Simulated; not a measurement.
# Nudged elastic band run: BH$_{7}$OSi

Input:

```yaml
crystal:
  periodic: [false, false, false]
  atoms:
    - { symbol: B, position_ang: [0.11693, -1.282277, -0.464845] }
    - { symbol: H, position_ang: [-0.436654, -2.313518, -0.710624] }
    - { symbol: H, position_ang: [1.301742, -1.188691, -0.469368] }
    - { symbol: O, position_ang: [-0.593253, -0.176689, -0.174502] }
    - { symbol: H, position_ang: [-1.531559, -0.306887, -0.185131] }
    - { symbol: Si, position_ang: [-0.436243, 3.01674, 1.340863] }
    - { symbol: H, position_ang: [-1.80631, 2.567641, 1.022514] }
    - { symbol: H, position_ang: [-0.51543, 4.342215, 1.990072] }
    - { symbol: H, position_ang: [0.35577, 3.134757, 0.104058] }
    - { symbol: H, position_ang: [0.200204, 2.066011, 2.270364] }
basis:
  gaussian: { orbitals: "6-31G*" }
hamiltonian:
  xc: hf
neb:
  order_check: false
  images: 5
  f_tol: 0.05
  max_iterations: 60
  final_atoms:
    - { symbol: B, position_ang: [0.03651896, 0.70608943, -0.50009869] }
    - { symbol: H, position_ang: [-0.80302226, -0.87982305, 2.59393089] }
    - { symbol: H, position_ang: [1.1419672, 0.40335778, -0.85359038] }
    - { symbol: O, position_ang: [-0.96523882, -0.17969189, -0.66325987] }
    - { symbol: H, position_ang: [-0.69649997, -0.99673546, -1.06131226] }
    - { symbol: Si, position_ang: [-0.35830081, 2.52926067, 0.34413884] }
    - { symbol: H, position_ang: [-1.78945515, 2.71534795, 0.66683998] }
    - { symbol: H, position_ang: [0.42293175, 2.69144354, 1.59329835] }
    - { symbol: H, position_ang: [0.05376787, 3.61616861, -0.57577918] }
    - { symbol: H, position_ang: [-0.38747179, -0.74611557, 3.17923332] }
  initial_path:
    images:
      - { positions_ang: [[0.11693, -1.282277, -0.464845], [-0.436654, -2.313518, -0.710624], [1.301742, -1.188691, -0.469368], [-0.593253, -0.176689, -0.174502], [-1.531559, -0.306887, -0.185131], [-0.436243, 3.01674, 1.340863], [-1.80631, 2.567641, 1.022514], [-0.51543, 4.342215, 1.990072], [0.35577, 3.134757, 0.104058], [0.200204, 2.066011, 2.270364]] }
      - { positions_ang: [[0.07833755, -0.85971543, -0.29902008], [-0.27482566, -1.52481388, 0.0497255], [1.20536201, -0.80087658, -0.5109511], [-0.80917808, -0.13895375, -0.32724539], [-1.59778522, -0.50717678, -0.24738034], [-0.38830108, 2.72000461, 1.11347626], [-1.75927912, 2.55633427, 0.80625331], [-0.35508679, 3.64667609, 2.0233591], [0.44769937, 3.08367714, 0.0424509], [0.10825402, 1.6841463, 2.07273284]] }
      - { positions_ang: [[0.03974511, -0.43715385, -0.13319517], [-0.11299733, -0.73610976, 0.81007501], [1.10898203, -0.41306216, -0.5525342], [-1.02510317, -0.1012185, -0.47998877], [-1.66401143, -0.70746656, -0.30962969], [-0.34035916, 2.42326922, 0.88608953], [-1.71224824, 2.54502754, 0.58999263], [-0.19474359, 2.95113718, 2.0566462], [0.53962874, 3.03259728, -0.0191562], [0.01630403, 1.3022816, 1.87510167]] }
      - { positions_ang: [[0.00115266, -0.01459228, 0.03262975], [0.04883101, 0.05259436, 1.57042451], [1.01260204, -0.02524774, -0.5941173], [-1.24102825, -0.06348325, -0.63273216], [-1.73023765, -0.90775633, -0.37187903], [-0.29241723, 2.12653383, 0.65870279], [-1.66521735, 2.53372081, 0.37373194], [-0.03440038, 2.25559827, 2.0899333], [0.63155812, 2.98151742, -0.0807633], [-0.07564595, 0.9204169, 1.67747051]] }
      - { positions_ang: [[0.01294143, 0.22563496, -0.1449464], [-0.23512008, -0.25821144, 1.9115933], [1.05572376, 0.11762077, -0.68060833], [-1.14909844, -0.10221946, -0.64290806], [-1.38565842, -0.93741604, -0.60169011], [-0.31437843, 2.26077611, 0.55384814], [-1.70662995, 2.59426319, 0.47143462], [0.11804366, 2.40088003, 1.92438832], [0.43896137, 3.19306782, -0.2457686], [-0.1795879, 0.36490607, 2.17805811]] }
      - { positions_ang: [[0.02473019, 0.46586219, -0.32252254], [-0.51907117, -0.56901725, 2.2527621], [1.09884548, 0.26048927, -0.76709935], [-1.05716863, -0.14095568, -0.65308397], [-1.04107919, -0.96707575, -0.83150118], [-0.33633962, 2.39501839, 0.44899349], [-1.74804255, 2.65480557, 0.5691373], [0.27048771, 2.54616178, 1.75884333], [0.24636462, 3.40461821, -0.41077389], [-0.28352984, -0.19060475, 2.67864572]] }
      - { positions_ang: [[0.03651896, 0.70608943, -0.50009869], [-0.80302226, -0.87982305, 2.59393089], [1.1419672, 0.40335778, -0.85359038], [-0.96523882, -0.17969189, -0.66325987], [-0.69649997, -0.99673546, -1.06131226], [-0.35830081, 2.52926067, 0.34413884], [-1.78945515, 2.71534795, 0.66683998], [0.42293175, 2.69144354, 1.59329835], [0.05376787, 3.61616861, -0.57577918], [-0.38747179, -0.74611557, 3.17923332]] }
```

Run as:

```bash
$ dft run input.yaml --threads 1 --pin off --max-ram 2048MiB --backend cpu --events-out ev --progress --plain --runs-dir out
```

Output, in part (warnings, iteration lines, the closing report on the highest movable image, with atoms numbered from 0):

```
NEB end point (image 0): max|allowed force component| = 4.138e-2 eV/Å (the criterion of neb.relax_end_points is 1.000e-2)
NEB end point (image 6): max|allowed force component| = 5.589e-3 eV/Å (the criterion of neb.relax_end_points is 1.000e-2)
NEB iter   1: max|band force component| = 2.039e1 eV/Å  barrier→ = 6.8694 eV  barrier← = 6.0667 eV  Δτ_max = 0.1972 Å  (229 SCF iters)
NEB iter   2: max|band force component| = 4.148e0 eV/Å  barrier→ = 4.7634 eV  barrier← = 3.9606 eV  Δτ_max = 0.2000 Å  (153 SCF iters)
NEB iter   3: max|band force component| = 2.235e0 eV/Å  barrier→ = 3.7096 eV  barrier← = 2.9068 eV  Δτ_max = 0.2000 Å  (150 SCF iters)
NEB iter   4: max|band force component| = 3.039e0 eV/Å  barrier→ = 3.3710 eV  barrier← = 2.5683 eV  Δτ_max = 0.1010 Å  (149 SCF iters)
NEB iter   5: max|band force component| = 2.303e0 eV/Å  barrier→ = 2.8146 eV  barrier← = 2.0119 eV  Δτ_max = 0.1000 Å  (146 SCF iters)
NEB iter   6: max|band force component| = 1.955e0 eV/Å  barrier→ = 2.0950 eV  barrier← = 1.2922 eV  Δτ_max = 0.1001 Å  (146 SCF iters)
NEB iter   7: max|band force component| = 1.417e0 eV/Å  barrier→ = 1.5853 eV  barrier← = 0.7825 eV  Δτ_max = 0.0999 Å  (143 SCF iters)
NEB iter   8: max|band force component| = 8.043e-1 eV/Å  barrier→ = 1.5035 eV  barrier← = 0.7007 eV  Δτ_max = 0.1920 Å  (148 SCF iters)
NEB iter   9: max|band force component| = 6.624e-1 eV/Å  barrier→ = 1.3217 eV  barrier← = 0.5189 eV  Δτ_max = 0.1052 Å  (143 SCF iters)
NEB iter  10: max|band force component| = 6.437e-1 eV/Å  barrier→ = 1.2715 eV  barrier← = 0.4687 eV  CI = image 4  Δτ_max = 0.2000 Å  (136 SCF iters)
NEB iter  11: max|band force component| = 1.351e0 eV/Å  barrier→ = 1.6675 eV  barrier← = 0.8647 eV  CI = image 4  Δτ_max = 0.1002 Å  (146 SCF iters)
NEB iter  12: max|band force component| = 1.421e0 eV/Å  barrier→ = 1.8480 eV  barrier← = 1.0453 eV  CI = image 4  Δτ_max = 0.2000 Å  (135 SCF iters)
NEB iter  13: max|band force component| = 1.744e0 eV/Å  barrier→ = 2.1726 eV  barrier← = 1.3699 eV  CI = image 4  Δτ_max = 0.1979 Å  (146 SCF iters)
NEB iter  14: max|band force component| = 2.778e0 eV/Å  barrier→ = 2.6997 eV  barrier← = 1.8969 eV  CI = image 4  Δτ_max = 0.2000 Å  (143 SCF iters)
NEB iter  15: max|band force component| = 1.205e0 eV/Å  barrier→ = 2.8627 eV  barrier← = 2.0599 eV  CI = image 4  Δτ_max = 0.2000 Å  (142 SCF iters)
NEB iter  16: max|band force component| = 4.966e0 eV/Å  barrier→ = 3.3693 eV  barrier← = 2.5666 eV  CI = image 4  Δτ_max = 0.0997 Å  (148 SCF iters)
NEB iter  17: max|band force component| = 4.066e0 eV/Å  barrier→ = 3.0378 eV  barrier← = 2.2350 eV  CI = image 4  Δτ_max = 0.1908 Å  (141 SCF iters)
NEB iter  18: max|band force component| = 1.004e0 eV/Å  barrier→ = 2.8359 eV  barrier← = 2.0332 eV  CI = image 4  Δτ_max = 0.1770 Å  (141 SCF iters)
NEB iter  19: max|band force component| = 5.284e-1 eV/Å  barrier→ = 2.7828 eV  barrier← = 1.9801 eV  CI = image 4  Δτ_max = 0.0923 Å  (129 SCF iters)
NEB iter  20: max|band force component| = 2.370e-1 eV/Å  barrier→ = 2.7635 eV  barrier← = 1.9608 eV  CI = image 4  Δτ_max = 0.0994 Å  (139 SCF iters)
NEB iter  21: max|band force component| = 1.955e-1 eV/Å  barrier→ = 2.7476 eV  barrier← = 1.9449 eV  CI = image 4  Δτ_max = 0.1545 Å  (140 SCF iters)
NEB iter  22: max|band force component| = 2.434e-1 eV/Å  barrier→ = 2.7314 eV  barrier← = 1.9287 eV  CI = image 4  Δτ_max = 0.0776 Å  (142 SCF iters)
NEB iter  23: max|band force component| = 2.346e-1 eV/Å  barrier→ = 2.7188 eV  barrier← = 1.9160 eV  CI = image 4  Δτ_max = 0.0776 Å  (146 SCF iters)
NEB iter  24: max|band force component| = 1.545e-1 eV/Å  barrier→ = 2.7071 eV  barrier← = 1.9044 eV  CI = image 4  Δτ_max = 0.0776 Å  (146 SCF iters)
NEB iter  25: max|band force component| = 1.873e-1 eV/Å  barrier→ = 2.6969 eV  barrier← = 1.8942 eV  CI = image 4  Δτ_max = 0.0388 Å  (139 SCF iters)
NEB iter  26: max|band force component| = 1.509e-1 eV/Å  barrier→ = 2.6922 eV  barrier← = 1.8895 eV  CI = image 4  Δτ_max = 0.0388 Å  (141 SCF iters)
NEB iter  27: max|band force component| = 1.794e-1 eV/Å  barrier→ = 2.6878 eV  barrier← = 1.8851 eV  CI = image 4  Δτ_max = 0.0194 Å  (141 SCF iters)
NEB iter  28: max|band force component| = 1.126e-1 eV/Å  barrier→ = 2.6857 eV  barrier← = 1.8829 eV  CI = image 4  Δτ_max = 0.0388 Å  (131 SCF iters)
NEB iter  29: max|band force component| = 1.629e-1 eV/Å  barrier→ = 2.6818 eV  barrier← = 1.8791 eV  CI = image 4  Δτ_max = 0.0194 Å  (148 SCF iters)
NEB iter  30: max|band force component| = 8.375e-2 eV/Å  barrier→ = 2.6801 eV  barrier← = 1.8773 eV  CI = image 4  Δτ_max = 0.0388 Å  (129 SCF iters)
NEB iter  31: max|band force component| = 6.446e-2 eV/Å  barrier→ = 2.6770 eV  barrier← = 1.8743 eV  CI = image 4  Δτ_max = 0.0388 Å  (142 SCF iters)
NEB iter  32: max|band force component| = 4.956e-2 eV/Å  barrier→ = 2.6748 eV  barrier← = 1.8720 eV  CI = image 4  Δτ_max = 0.0000 Å  (303 SCF iters)
Total energy: -10679.10742414 eV, -392.4499592782 hartree
Atom 0 at    -0.142844     0.192104     0.348790 Å, force     0.042563    -0.014251    -0.029347 eV/Å
Atom 1 at    -0.264658    -0.470190     1.455124 Å, force    -0.014872    -0.004399     0.002563 eV/Å
Atom 2 at     1.046486     0.131135     0.239097 Å, force    -0.000910     0.003884     0.006442 eV/Å
Atom 3 at    -1.092656    -0.156298    -0.634276 Å, force    -0.035684     0.033782    -0.025966 eV/Å
Atom 4 at    -0.955198    -1.022888    -0.986360 Å, force     0.024605    -0.013293     0.033070 eV/Å
Atom 5 at    -0.326685     2.292928     0.688895 Å, force     0.005342    -0.003387     0.002383 eV/Å
Atom 6 at    -1.710036     2.743514     0.934468 Å, force    -0.003302     0.003119     0.008388 eV/Å
Atom 7 at     0.532619     2.775294     1.790729 Å, force     0.003251    -0.001817    -0.005893 eV/Å
Atom 8 at     0.145075     2.847241    -0.590503 Å, force    -0.007350    -0.000540    -0.002776 eV/Å
Atom 9 at    -0.576908     0.526463     1.477437 Å, force    -0.013644    -0.003096     0.011135 eV/Å
Dipole moment:     0.095195    -0.181910     0.228676 e Å
```

It converged. Neighbouring images differ by up to 2.3 eV, so the band resolves the path poorly. A vibrational analysis at the climbing image gives one clearly imaginary mode, 1430i cm⁻¹: a first-order saddle point. The orbitals stay closed-shell, which can raise the energy where a bond breaks towards radicals; this wasn't checked here.

Final band (atoms are numbered from 1 in the order of the input):

```
image  path coordinate (Å)  energy (kcal/mol)  B1–H2 (Å)  Si6–H10 (Å)  B1–Si6 (Å)
    0                 0.00                0.0       1.20         1.47        4.70
    1                 1.47                0.2       1.19         1.48        4.30
    2                 2.94                1.0       1.19         1.48        3.86
    3                 4.41                8.6       1.19         1.48        3.06
    4                 5.87               61.7       1.30         1.95        2.14
    5                 7.51               20.5       2.68         3.15        2.05
    6                 9.14               18.5       3.58         4.33        2.05
```

Time of the run: 97 s on 1 thread of Intel(R) Xeon(R) 6975P-C (Granite Rapids) (shared host), peak memory 0.12 GiB.
